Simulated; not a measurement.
Born–Oppenheimer molecular dynamics of C$_{3}$H$_{6}$FNS (12 atoms, charge 0, multiplicity 1). It starts at the highest image of a converged band. Of that band: Neighbouring images differ by up to 1.6 eV, so the band resolves the path poorly. A vibrational analysis at the climbing image gives one clearly imaginary mode, 1494i cm⁻¹: a first-order saddle point.

Method: RKS PBE0-D4/def2-SVP.

```json
{"ensemble": "NVE (velocity Verlet)", "time step": "0.5 fs", "steps asked": "77", "starting velocities drawn for": "100 K", "seed": "5365"}
```

Frames 2.5 fs apart, positions in Å, forces in eV/Å.

Velocities at 0.0 fs (Å/ps):

```
F -1.38 0.60 1.02
C 4.58 -3.37 -2.40
N -0.50 3.56 3.17
C 2.04 -0.41 -2.98
C -1.52 -0.89 1.81
S -0.56 0.99 0.08
H -7.04 5.21 2.72
H -1.86 -12.74 -7.67
H -10.06 -22.74 0.69
H 10.35 0.22 -6.54
H 6.69 -7.04 -1.26
H -7.91 0.32 -11.28
```

```xyz
12
Properties=species:S:1:pos:R:3:forces:R:3 time_fs=0.0 energy_less_start_eV=0.000 T=100
F -1.612 -1.208 0.940 0.00 0.00 0.00
C -1.218 -0.634 -0.222 0.00 0.00 0.00
N 0.227 -0.935 -0.405 0.00 0.00 0.00
C 1.039 -0.033 0.468 0.00 0.00 0.00
C 0.591 1.340 0.148 0.00 0.00 0.00
S -1.288 1.168 -0.198 0.00 0.00 0.00
H -1.823 -1.045 -1.045 0.00 0.00 0.00
H 0.480 -0.799 -1.384 0.00 0.00 0.00
H 0.760 -0.321 1.490 0.00 0.00 0.00
H 1.189 -1.411 0.037 0.00 0.00 0.00
H 1.003 1.778 -0.774 0.00 0.00 0.00
H 0.729 2.045 0.980 0.00 0.00 0.00
12
Properties=species:S:1:pos:R:3:forces:R:3 time_fs=2.5 energy_less_start_eV=0.042 T=68
F -1.615 -1.206 0.942 0.11 0.03 -0.18
C -1.207 -0.642 -0.228 -0.45 0.31 0.39
N 0.226 -0.926 -0.398 0.21 -0.45 -1.06
C 1.044 -0.034 0.461 -0.32 -0.56 0.83
C 0.588 1.337 0.152 -0.03 -0.12 -0.66
S -1.289 1.170 -0.198 0.16 -0.13 0.01
H -1.839 -1.033 -1.039 0.14 -0.11 -0.07
H 0.473 -0.831 -1.397 -0.13 0.05 0.49
H 0.738 -0.373 1.485 0.32 0.46 -0.50
H 1.214 -1.408 0.022 -0.02 0.23 0.13
H 1.019 1.760 -0.775 -0.12 -0.02 0.14
H 0.710 2.050 0.957 0.13 0.32 0.48
12
Properties=species:S:1:pos:R:3:forces:R:3 time_fs=5.0 energy_less_start_eV=0.067 T=49
F -1.618 -1.205 0.944 0.20 0.05 -0.30
C -1.198 -0.649 -0.231 -0.77 0.52 0.61
N 0.225 -0.919 -0.395 -0.14 -0.87 -0.95
C 1.047 -0.038 0.458 -0.34 -0.62 0.54
C 0.584 1.335 0.153 0.00 0.28 -0.22
S -1.290 1.173 -0.197 0.29 -0.23 0.03
H -1.847 -1.027 -1.037 0.25 -0.16 -0.08
H 0.461 -0.860 -1.385 0.04 0.17 -0.07
H 0.734 -0.400 1.455 0.29 0.48 0.04
H 1.239 -1.392 0.015 0.17 0.38 0.27
H 1.027 1.741 -0.770 -0.11 0.09 0.01
H 0.699 2.070 0.959 0.12 -0.08 0.11
12
Properties=species:S:1:pos:R:3:forces:R:3 time_fs=7.5 energy_less_start_eV=0.060 T=54
F -1.620 -1.203 0.945 0.23 0.06 -0.35
C -1.193 -0.653 -0.232 -0.79 0.60 0.61
N 0.224 -0.916 -0.396 -0.86 -1.06 -0.58
C 1.049 -0.045 0.458 -0.26 -0.48 -0.31
C 0.580 1.333 0.153 0.07 0.58 0.29
S -1.291 1.174 -0.197 0.40 -0.27 0.07
H -1.841 -1.031 -1.040 0.25 -0.16 -0.07
H 0.451 -0.878 -1.378 0.23 0.22 -0.53
H 0.746 -0.399 1.430 0.03 0.19 0.92
H 1.276 -1.353 0.024 0.67 0.58 0.39
H 1.030 1.729 -0.764 -0.05 0.22 -0.16
H 0.695 2.085 0.968 0.08 -0.48 -0.30
12
Properties=species:S:1:pos:R:3:forces:R:3 time_fs=10.0 energy_less_start_eV=-0.165 T=229
F -1.622 -1.201 0.945 0.19 0.06 -0.30
C -1.191 -0.654 -0.230 -0.39 0.54 0.32
N 0.220 -0.918 -0.400 -1.75 -1.03 -0.95
C 1.049 -0.055 0.456 -0.63 -1.17 -0.20
C 0.576 1.335 0.154 0.20 0.34 -0.20
S -1.291 1.175 -0.197 0.51 -0.21 0.18
H -1.819 -1.043 -1.046 0.12 -0.10 -0.04
H 0.453 -0.884 -1.395 0.13 0.17 0.20
H 0.761 -0.386 1.453 0.01 0.20 0.48
H 1.355 -1.278 0.056 1.58 1.24 0.58
H 1.029 1.728 -0.766 -0.07 0.19 -0.05
H 0.696 2.075 0.962 0.11 -0.22 -0.02
12
Properties=species:S:1:pos:R:3:forces:R:3 time_fs=12.5 energy_less_start_eV=-0.966 T=849
F -1.623 -1.199 0.944 0.07 0.07 -0.15
C -1.192 -0.653 -0.226 0.37 0.28 -0.27
N 0.207 -0.924 -0.408 -2.71 -0.92 -0.56
C 1.046 -0.071 0.454 -1.44 -2.43 0.26
C 0.573 1.337 0.154 0.36 -0.10 -1.01
S -1.290 1.177 -0.196 0.61 0.04 0.36
H -1.791 -1.061 -1.055 -0.07 0.05 0.04
H 0.462 -0.880 -1.402 0.01 0.10 0.53
H 0.777 -0.359 1.502 0.06 0.29 -0.53
H 1.530 -1.125 0.123 2.68 2.28 0.74
H 1.024 1.739 -0.771 -0.08 0.09 0.13
H 0.703 2.054 0.956 0.14 0.26 0.46
12
Properties=species:S:1:pos:R:3:forces:R:3 time_fs=15.0 energy_less_start_eV=-2.623 T=2126
F -1.624 -1.197 0.942 -0.07 0.08 0.01
C -1.191 -0.650 -0.224 0.79 -0.03 -0.70
N 0.184 -0.934 -0.418 -1.06 -0.87 1.10
C 1.036 -0.099 0.452 -1.70 -2.08 -0.22
C 0.572 1.340 0.149 0.25 -0.22 -0.54
S -1.287 1.177 -0.194 0.63 0.41 0.50
H -1.768 -1.077 -1.061 -0.23 0.20 0.11
H 0.473 -0.870 -1.384 -0.04 0.03 -0.19
H 0.796 -0.318 1.524 -0.09 -0.02 -0.61
H 1.854 -0.842 0.232 1.43 2.38 0.31
H 1.016 1.755 -0.769 0.07 0.03 0.06
H 0.719 2.043 0.974 0.02 0.08 0.15
12
Properties=species:S:1:pos:R:3:forces:R:3 time_fs=17.5 energy_less_start_eV=-3.081 T=2478
F -1.625 -1.194 0.941 -0.13 0.08 0.07
C -1.186 -0.647 -0.225 0.14 0.02 -0.49
N 0.157 -0.947 -0.423 2.19 -1.10 1.31
C 1.019 -0.136 0.449 1.80 0.47 -0.87
C 0.573 1.341 0.142 -0.40 -0.40 0.46
S -1.284 1.179 -0.192 0.55 0.68 0.48
H -1.757 -1.080 -1.061 -0.30 0.26 0.08
H 0.480 -0.859 -1.374 -0.25 -0.09 -0.38
H 0.809 -0.278 1.513 -0.30 -0.53 0.08
H 2.241 -0.422 0.359 -3.39 0.97 -0.23
H 1.011 1.773 -0.764 0.22 -0.02 -0.09
H 0.735 2.037 0.999 -0.12 -0.33 -0.40
12
Properties=species:S:1:pos:R:3:forces:R:3 time_fs=20.0 energy_less_start_eV=-1.816 T=1505
F -1.627 -1.191 0.940 -0.14 0.09 0.05
C -1.180 -0.644 -0.228 -0.74 0.24 -0.03
N 0.139 -0.966 -0.423 4.14 -1.32 0.18
C 1.010 -0.171 0.443 2.49 4.06 -0.29
C 0.571 1.341 0.137 -0.91 -0.85 0.39
S -1.279 1.182 -0.189 0.43 0.78 0.38
H -1.764 -1.069 -1.057 -0.27 0.21 -0.02
H 0.472 -0.852 -1.383 -0.50 -0.23 0.12
H 0.805 -0.270 1.505 -0.23 -0.78 0.26
H 2.450 0.049 0.472 -4.32 -1.79 -0.80
H 1.018 1.789 -0.763 0.15 -0.18 0.02
H 0.746 2.013 1.003 -0.10 -0.24 -0.27
12
Properties=species:S:1:pos:R:3:forces:R:3 time_fs=22.5 energy_less_start_eV=-0.956 T=840
F -1.629 -1.188 0.938 -0.14 0.14 0.00
C -1.178 -0.640 -0.231 -0.91 0.31 0.36
N 0.138 -0.990 -0.423 4.13 -1.13 -0.21
C 1.012 -0.186 0.435 1.48 5.47 0.72
C 0.564 1.336 0.133 -1.18 -1.32 -0.20
S -1.274 1.187 -0.185 0.27 0.73 0.25
H -1.787 -1.045 -1.053 -0.11 0.14 -0.04
H 0.436 -0.859 -1.388 -0.28 -0.26 -0.02
H 0.789 -0.305 1.509 0.06 -0.60 -0.32
H 2.408 0.419 0.539 -3.28 -3.37 -1.03
H 1.034 1.795 -0.761 -0.04 -0.32 0.19
H 0.750 1.977 0.994 -0.01 0.21 0.32
12
Properties=species:S:1:pos:R:3:forces:R:3 time_fs=25.0 energy_less_start_eV=-1.117 T=964
F -1.631 -1.184 0.937 -0.15 0.19 -0.05
C -1.181 -0.635 -0.233 -0.31 0.11 0.52
N 0.154 -1.018 -0.423 2.87 -0.37 -0.06
C 1.022 -0.174 0.430 0.49 5.03 1.04
C 0.552 1.324 0.129 -1.50 -0.96 0.18
S -1.268 1.192 -0.180 0.01 0.58 0.10
H -1.816 -1.012 -1.052 0.11 0.05 0.01
H 0.385 -0.881 -1.396 0.18 -0.20 -0.41
H 0.776 -0.375 1.495 0.19 -0.11 -0.51
H 2.172 0.590 0.545 -1.70 -4.29 -1.14
H 1.048 1.782 -0.749 -0.10 -0.28 0.06
H 0.754 1.952 1.000 -0.08 0.26 0.25
12
Properties=species:S:1:pos:R:3:forces:R:3 time_fs=27.5 energy_less_start_eV=-1.492 T=1241
F -1.634 -1.180 0.936 -0.15 0.23 -0.08
C -1.184 -0.629 -0.232 0.54 -0.29 0.46
N 0.183 -1.048 -0.423 1.44 0.85 -0.45
C 1.034 -0.138 0.430 -4.60 0.30 0.30
C 0.532 1.309 0.126 -2.11 0.47 1.15
S -1.262 1.199 -0.176 -0.20 0.33 0.00
H -1.839 -0.978 -1.050 0.23 -0.09 0.03
H 0.344 -0.916 -1.424 0.44 -0.16 0.08
H 0.772 -0.452 1.454 0.10 0.40 -0.05
H 1.850 0.515 0.484 4.60 -1.84 -0.91
H 1.056 1.752 -0.733 -0.04 -0.16 -0.16
H 0.752 1.940 1.018 -0.25 -0.04 -0.39
```

Of the whole run (38 fs, mean temperature of the second half 1183 K): The conserved energy stayed within 2.1 meV per atom of its start (net change 0.091 meV per atom), so there is no drift, though single steps change it by up to 25 meV in the whole system, a sign of fast motions only just resolved. The system heated up, since it started high on the potential surface and ran downhill. A run of 0.038 ps of so small a system gives no equilibrium averages. The orbitals stay closed-shell, which can raise the energy where a bond breaks towards radicals; this wasn't checked here.

Run time: 5 min on 2 threads of Arm Neoverse V1 (shared host), peak memory 0.29 GiB.
